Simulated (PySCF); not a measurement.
Gas-phase reaction: 2 (CH3)3SiF + SiF4 = 3 (CH3)2SiF2

Energies from PySCF (xtb for GFN2), thermal terms from the rigid-rotor harmonic-oscillator model, ideal gas at 1 bar. † marks an energy on the PBE0/def2-TZVP geometry and frequencies; other levels use their own. MP2 freezes the core. 6-31G* has spherical d functions here. All species are closed-shell singlets. B3LYP is the form with VWN-RPA correlation. MP2 isn't extrapolated to the basis-set limit; its ΔH°(298 K) is -35.0 kJ in def2-SVP and -29.1 kJ in def2-TZVPP. The harmonic model lacks anharmonicity and excited electronic states, which grow with temperature; levels with a mode under 35 cm⁻¹ are left out. Internal rotation in (CH3)3SiF, (CH3)2SiF2 is treated as a harmonic vibration of one conformer, which makes the entropy rough.

```tsv
level	ΔE electronic, kJ	ΔH°(298 K), kJ	ΔS°(298 K), J/K	ΔG°(1600 K), kJ
B3LYP/6-31G*	-55	-54	24	-93
GFN2-xTB	-37	-39	30	-88
HF/6-31G*	-46	-45	26	-87
MP2/def2-TZVPP†	-30	-29	25	-70
PBE/def2-TZVP†	-43	-43	25	-84
PBE0/def2-TZVP	-40	-40	25	-81
r2SCAN/def2-TZVP†	-39	-38	25	-79
ωB97M-V/def2-TZVP†	-40	-39	25	-80
```
ΔH° is lowest at B3LYP/6-31G* and highest at MP2/def2-TZVPP†. No reference value is set beside these.
